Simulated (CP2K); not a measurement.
**NH3 (ammonia), step by step**

We compute energy and forces (HF/DZVP-MOLOPT-PBE0-GTH), then energy and forces, then energy and forces of NH3 (ammonia). The setting varied is the SCF convergence threshold. 

Program for the calculation: CP2K 2026.2.

3 further runs of the same task are left out: 3 set aside as unsound or not needed.

### Step 1. The molecule

NH3: 4 atoms, total charge 0, spin state singlet. As SMILES, `N`. Geometry: relaxed at PBE0-D4/def2-TZVP.

Bond lengths: N1–H2 1.013 Å, N1–H3 1.013 Å, N1–H4 1.013 Å. Angles: H2–N1–H3 107.1°, H2–N1–H4 107.1°, H3–N1–H4 107.1°.

### Step 2. Energy and forces at HF/DZVP-MOLOPT-PBE0-GTH (core potential, admm exchange PBEX, admm type ADMM2) (run 4)

Input file run.inp:

```
&GLOBAL
 PROJECT run
 RUN_TYPE ENERGY_FORCE
 PRINT_LEVEL MEDIUM
&END

&FORCE_EVAL
 METHOD QUICKSTEP
 &DFT
  BASIS_SET_FILE_NAME BASIS_MOLOPT_UZH
  BASIS_SET_FILE_NAME BASIS_ADMM_UZH
  POTENTIAL_FILE_NAME POTENTIAL_UZH
  &QS
   METHOD GPW
   EPS_DEFAULT 1.0E-10
  &END
  &MGRID
   CUTOFF 400
   REL_CUTOFF 50
   NGRIDS 4
  &END
  &POISSON
   PERIODIC NONE
   POISSON_SOLVER MULTIPOLE
  &END
  &SCF
   SCF_GUESS ATOMIC
   EPS_SCF 1.0E-05
   MAX_SCF 150
   ADDED_MOS 10
   &DIAGONALIZATION
    ALGORITHM STANDARD
   &END
   &MIXING
    METHOD DIRECT_P_MIXING
    ALPHA 0.4
   &END
  &END
  &XC
   &XC_FUNCTIONAL NONE
   &END
   &HF
    FRACTION 1
    &SCREENING
     EPS_SCHWARZ 1.0E-09
    &END
    &MEMORY
     MAX_MEMORY 1750
    &END
   &END
  &END
  &AUXILIARY_DENSITY_MATRIX_METHOD
   ADMM_TYPE ADMM2
   EXCH_CORRECTION_FUNC PBEX
  &END
  &PRINT
   &MOMENTS
    PERIODIC F
    REFERENCE COM
    MAX_MOMENT 1
   &END
   &MO ON
    ENERGIES T
    OCCUPATION_NUMBERS T
    NDIGITS 6
    &EACH
     QS_SCF 0
    &END
    ADD_LAST NUMERIC
   &END
   &HIRSHFELD OFF
   &END
  &END
 &END
 &SUBSYS
  &CELL
   ABC 8.4 7.7 8.5
   PERIODIC NONE
  &END
  &COORD
   N      4.328595     4.073300     4.356940
   H      4.888975     3.522010     4.995190
   H      3.511025     3.521890     4.127100
   H      4.865425     4.178110     3.504810
  &END
  &KIND N
   BASIS_SET ORB DZVP-MOLOPT-PBE0-GTH-q5
   BASIS_SET AUX_FIT admm-dzp-q5
   POTENTIAL GTH-PBE0-q5
  &END
  &KIND H
   BASIS_SET ORB DZVP-MOLOPT-PBE0-GTH-q1
   BASIS_SET AUX_FIT admm-dzp-q1
   POTENTIAL GTH-PBE0-q1
  &END
 &END
 &PRINT
  &FORCES ON
  &END
 &END
&END
```

Launch:

```sh
$ OMP_NUM_THREADS=2 cp2k.psmp -i run.inp > run.out 2>&1
```

The program printed:

```text
CP2K| version string:                                       CP2K version 2026.2
[...]
 GLOBAL| Method name                                                        CP2K
[...]
 GLOBAL| Run type                                                   ENERGY_FORCE
[...]
 DFT| Spin restricted Kohn-Sham (RKS) calculation                            RKS
 DFT| Multiplicity                                                             1
[...]
 DFT| Charge                                                                   0
[...]
 QS| Method:                                                                 GPW
[...]
 QS| Density cutoff [a.u.]:                                                200.0
[...]
 QS| Relative density cutoff [a.u.]:                                        25.0
[...]
                             - Atoms:                                          4
[...]
                             - Spherical basis functions:                     28
[...]
 Number of electrons:                                                          8
[...]
     1 P_Mix/Diag. 0.40E+00    0.8     1.94520842        -9.6616122755 -9.66E+00
[...]
    14 DIIS/Diag.  0.15E-04    0.7     0.00000726       -11.4244879185 -1.51E-08
  *** SCF run converged in    14 steps ***
[...]
  Overlap energy of the core charge distribution:               0.00000029182347
  Self energy of the core charge distribution:                -29.04876275126522
  Core Hamiltonian energy:                                      8.65329017014207
  Hartree energy:                                              12.25675838082736
  Exchange-correlation energy:                                 -0.14516663837431
  Hartree-Fock Exchange energy:                                -3.14060737164872
  Total energy:                                               -11.42448791849533
[...]
  Dipole moment [Debye]
    X=  0.4263468E+00 Y= -0.1522971E+01 Z= -0.6767377E+00  Total=      1.7202287
  Decoupling Energy:                                               0.0002161047
 ENERGY| Total FORCE_EVAL ( QS ) energy [hartree]            -11.424487918628408
 FORCES| Atomic forces [hartree/bohr]
 FORCES|   Atom     x               y               z               |f|
 FORCES|      1 -1.04183962E-03  5.75976115E-03  1.80945151E-03   6.12653189E-03
 FORCES|      2  7.66924182E-04 -1.82143943E-03 -1.50456773E-04   1.98203217E-03
 FORCES|      3 -1.91353589E-04 -1.82527844E-03 -7.65698475E-04   1.98860548E-03
 FORCES|      4  7.67718259E-04 -1.26285955E-03 -1.23506565E-03   1.92603030E-03
 FORCES| Sum     3.01449230E-04  8.50183728E-04 -3.41769387E-04
 FORCES| Total atomic force                                       9.64619263E-04
[...]
```

Run time: 11 s. Hardware: 2 threads of Arm Neoverse V1, shared host; peak memory 0.78 GiB.

### Step 3. Energy and gradient at HF/DZVP-MOLOPT-PBE0-GTH (core potential, admm exchange PBEX, admm type ADMM2) (run 5)

Input file mol.inp:

```
&GLOBAL
  PROJECT mol
  RUN_TYPE ENERGY_FORCE
  PRINT_LEVEL MEDIUM
&END

&FORCE_EVAL
  METHOD Quickstep
  &DFT
    BASIS_SET_FILE_NAME BASIS_MOLOPT_UZH
    BASIS_SET_FILE_NAME BASIS_ADMM_UZH
    POTENTIAL_FILE_NAME POTENTIAL_UZH
    CHARGE 0
    MULTIPLICITY 1
    &QS
      METHOD GPW
      EPS_DEFAULT 1.0E-10
    &END
    &MGRID
      CUTOFF 400
      REL_CUTOFF 50
      NGRIDS 4
    &END
    &POISSON
      PERIODIC NONE
      POISSON_SOLVER MULTIPOLE
    &END
    &SCF
      SCF_GUESS ATOMIC
      EPS_SCF 1.0E-06
      MAX_SCF 150
      ADDED_MOS 10
      &DIAGONALIZATION
        ALGORITHM STANDARD
      &END
      &MIXING
        METHOD DIRECT_P_MIXING
        ALPHA 0.4
      &END
    &END
    &XC
      &XC_FUNCTIONAL NONE
      &END
      &HF
        FRACTION 1
        &SCREENING
          EPS_SCHWARZ 1.0E-09
          SCREEN_ON_INITIAL_P F
        &END
        &INTERACTION_POTENTIAL
          POTENTIAL_TYPE COULOMB
        &END
        &MEMORY
          MAX_MEMORY 1750
        &END
      &END
    &END
    &AUXILIARY_DENSITY_MATRIX_METHOD
      ADMM_TYPE ADMM2
      EXCH_CORRECTION_FUNC PBEX
    &END
    &PRINT
      &MOMENTS
        PERIODIC F
        REFERENCE COM
        MAX_MOMENT 1
      &END
      &MO ON
        ENERGIES T
        OCCUPATION_NUMBERS T
        NDIGITS 6
        &EACH
          QS_SCF 0
        &END
        ADD_LAST NUMERIC
      &END
      &HIRSHFELD OFF
      &END
    &END
  &END
  &SUBSYS
    &CELL
      ABC [angstrom] 8.4 7.7 8.5
      PERIODIC NONE
    &END
    &COORD
      N      4.328595     4.073300     4.356940
      H      4.888975     3.522010     4.995190
      H      3.511025     3.521890     4.127100
      H      4.865425     4.178110     3.504810
    &END
    &KIND N
      BASIS_SET ORB DZVP-MOLOPT-PBE0-GTH-q5
      BASIS_SET AUX_FIT admm-dzp-q5
      POTENTIAL GTH-PBE0-q5
    &END
    &KIND H
      BASIS_SET ORB DZVP-MOLOPT-PBE0-GTH-q1
      BASIS_SET AUX_FIT admm-dzp-q1
      POTENTIAL GTH-PBE0-q1
    &END
  &END
  &PRINT
    &FORCES ON
    &END
  &END
&END
```

Launch:

```sh
$ OMP_NUM_THREADS=2 cp2k.psmp -i mol.inp -o mol.out
```

The program printed:

```text
CP2K| version string:                                       CP2K version 2026.2
[...]
 GLOBAL| Method name                                                        CP2K
[...]
 GLOBAL| Run type                                                   ENERGY_FORCE
[...]
 DFT| Spin restricted Kohn-Sham (RKS) calculation                            RKS
 DFT| Multiplicity                                                             1
[...]
 DFT| Charge                                                                   0
[...]
 QS| Method:                                                                 GPW
[...]
 QS| Density cutoff [a.u.]:                                                200.0
[...]
 QS| Relative density cutoff [a.u.]:                                        25.0
[...]
                             - Atoms:                                          4
[...]
                             - Spherical basis functions:                     28
[...]
 Number of electrons:                                                          8
[...]
     1 P_Mix/Diag. 0.40E+00    0.9     1.94520842        -9.6616122755 -9.66E+00
[...]
    16 DIIS/Diag.  0.61E-06    0.7     0.00000033       -11.4244879186 -5.26E-12
  *** SCF run converged in    16 steps ***
[...]
  Overlap energy of the core charge distribution:               0.00000029182347
  Self energy of the core charge distribution:                -29.04876275126522
  Core Hamiltonian energy:                                      8.65328768278868
  Hartree energy:                                              12.25676030943556
  Exchange-correlation energy:                                 -0.14516683242018
  Hartree-Fock Exchange energy:                                -3.14060661899603
  Total energy:                                               -11.42448791863371
[...]
  Dipole moment [Debye]
    X=  0.4263470E+00 Y= -0.1522976E+01 Z= -0.6767357E+00  Total=      1.7202322
  Decoupling Energy:                                               0.0002161052
 ENERGY| Total FORCE_EVAL ( QS ) energy [hartree]            -11.424487918633920
 FORCES| Atomic forces [hartree/bohr]
 FORCES|   Atom     x               y               z               |f|
 FORCES|      1 -1.04176571E-03  5.75917199E-03  1.80941993E-03   6.12595611E-03
 FORCES|      2  7.66637752E-04 -1.82103053E-03 -1.50619922E-04   1.98155797E-03
 FORCES|      3 -1.91105391E-04 -1.82506822E-03 -7.65612803E-04   1.98835566E-03
 FORCES|      4  7.67682781E-04 -1.26288460E-03 -1.23495421E-03   1.92596113E-03
 FORCES| Sum     3.01449435E-04  8.50188643E-04 -3.41767014E-04
 FORCES| Total atomic force                                       9.64622819E-04
[...]
```

It took 13 s on 2 threads of Arm Neoverse V1, shared host; peak memory 0.78 GiB.

### Step 4. Energy and forces at HF/DZVP-MOLOPT-PBE0-GTH (core potential, admm exchange PBEX, admm type ADMM2) (run 6)

Input file job.inp:

```
&GLOBAL
   PROJECT job
   RUN_TYPE ENERGY_FORCE
   PRINT_LEVEL MEDIUM
&END

&FORCE_EVAL
   METHOD QUICKSTEP
   &DFT
      BASIS_SET_FILE_NAME BASIS_MOLOPT_UZH
      BASIS_SET_FILE_NAME BASIS_ADMM_UZH
      POTENTIAL_FILE_NAME POTENTIAL_UZH
      &QS
         METHOD GPW
         EPS_DEFAULT 1.0E-10
      &END
      &MGRID
         CUTOFF 400
         REL_CUTOFF 50
         NGRIDS 4
      &END
      &POISSON
         PERIODIC NONE
         POISSON_SOLVER MULTIPOLE
      &END
      &SCF
         SCF_GUESS ATOMIC
         EPS_SCF 1.0E-08
         MAX_SCF 150
         ADDED_MOS 10
         &DIAGONALIZATION
            ALGORITHM STANDARD
         &END
         &MIXING
            METHOD DIRECT_P_MIXING
            ALPHA 0.4
         &END
      &END
      &XC
         &XC_FUNCTIONAL NONE
         &END
         &HF
            FRACTION 1
            &SCREENING
               EPS_SCHWARZ 1.0E-09
            &END
            &MEMORY
               MAX_MEMORY 1750
            &END
         &END
      &END
      &AUXILIARY_DENSITY_MATRIX_METHOD
         ADMM_TYPE ADMM2
         EXCH_CORRECTION_FUNC PBEX
      &END
      &PRINT
         &MOMENTS
            PERIODIC F
            REFERENCE COM
            MAX_MOMENT 1
         &END
         &MO ON
            ENERGIES T
            OCCUPATION_NUMBERS T
            NDIGITS 6
            &EACH
               QS_SCF 0
            &END
            ADD_LAST NUMERIC
         &END
         &HIRSHFELD OFF
         &END
      &END
   &END
   &SUBSYS
      &CELL
         ABC 8.4 7.7 8.5
         PERIODIC NONE
      &END
      &COORD
         N      4.328595     4.073300     4.356940
         H      4.888975     3.522010     4.995190
         H      3.511025     3.521890     4.127100
         H      4.865425     4.178110     3.504810
      &END
      &KIND N
         BASIS_SET ORB DZVP-MOLOPT-PBE0-GTH-q5
         BASIS_SET AUX_FIT admm-dzp-q5
         POTENTIAL GTH-PBE0-q5
      &END
      &KIND H
         BASIS_SET ORB DZVP-MOLOPT-PBE0-GTH-q1
         BASIS_SET AUX_FIT admm-dzp-q1
         POTENTIAL GTH-PBE0-q1
      &END
   &END
   &PRINT
      &FORCES ON
      &END
   &END
&END
```

Launch:

```sh
$ OMP_NUM_THREADS=2 cp2k.psmp job.inp > job.out
```

The program printed:

```text
CP2K| version string:                                       CP2K version 2026.2
[...]
 GLOBAL| Method name                                                        CP2K
[...]
 GLOBAL| Run type                                                   ENERGY_FORCE
[...]
 DFT| Spin restricted Kohn-Sham (RKS) calculation                            RKS
 DFT| Multiplicity                                                             1
[...]
 DFT| Charge                                                                   0
[...]
 QS| Method:                                                                 GPW
[...]
 QS| Density cutoff [a.u.]:                                                200.0
[...]
 QS| Relative density cutoff [a.u.]:                                        25.0
[...]
                             - Atoms:                                          4
[...]
                             - Spherical basis functions:                     28
[...]
 Number of electrons:                                                          8
[...]
     1 P_Mix/Diag. 0.40E+00    0.8     1.94520842        -9.6616122755 -9.66E+00
[...]
    21 DIIS/Diag.  0.16E-07    0.7     2.6151E-09       -11.4244879186  1.95E-14
  *** SCF run converged in    21 steps ***
[...]
  Overlap energy of the core charge distribution:               0.00000029182347
  Self energy of the core charge distribution:                -29.04876275126522
  Core Hamiltonian energy:                                      8.65328845375204
  Hartree energy:                                              12.25675966683753
  Exchange-correlation energy:                                 -0.14516687681835
  Hartree-Fock Exchange energy:                                -3.14060670296339
  Total energy:                                               -11.42448791863391
[...]
  Dipole moment [Debye]
    X=  0.4263472E+00 Y= -0.1522976E+01 Z= -0.6767356E+00  Total=      1.7202324
  Decoupling Energy:                                               0.0002161052
 ENERGY| Total FORCE_EVAL ( QS ) energy [hartree]            -11.424487918633917
 FORCES| Atomic forces [hartree/bohr]
 FORCES|   Atom     x               y               z               |f|
 FORCES|      1 -1.04174506E-03  5.75911500E-03  1.80940810E-03   6.12589553E-03
 FORCES|      2  7.66611526E-04 -1.82098785E-03 -1.50630038E-04   1.98150937E-03
 FORCES|      3 -1.91086842E-04 -1.82505468E-03 -7.65608335E-04   1.98833973E-03
 FORCES|      4  7.67669791E-04 -1.26288357E-03 -1.23493668E-03   1.92594403E-03
 FORCES| Sum     3.01449411E-04  8.50188903E-04 -3.41766954E-04
 FORCES| Total atomic force                                       9.64623019E-04
[...]
```

It took 16 s on 2 threads of Arm Neoverse V1, shared host; peak memory 0.78 GiB.

### Step 5. Summary of results

| quantity | value |
| --- | --- |
| run 4, HF/DZVP-MOLOPT-PBE0-GTH: total energy | -11.42449 Eh |
| run 4, HF/DZVP-MOLOPT-PBE0-GTH: dipole moment | 1.72 D |
| run 4, HF/DZVP-MOLOPT-PBE0-GTH: HOMO energy | -11.07 eV |
| run 4, HF/DZVP-MOLOPT-PBE0-GTH: LUMO energy | 11.12 eV |
| run 4, HF/DZVP-MOLOPT-PBE0-GTH: HOMO–LUMO gap | 22.19 eV |
| run 4, HF/DZVP-MOLOPT-PBE0-GTH: largest force on an atom | 0.315 eV/Å |

The largest force (run 4, HF/DZVP-MOLOPT-PBE0-GTH) is 0.32 eV/Å: the shape isn't a stationary point for this species at this level. The largest force (run 6, HF/DZVP-MOLOPT-PBE0-GTH) is 0.32 eV/Å: the shape isn't a stationary point for this species at this level. The largest force (run 5, HF/DZVP-MOLOPT-PBE0-GTH) is 0.32 eV/Å: the shape isn't a stationary point for this species at this level.
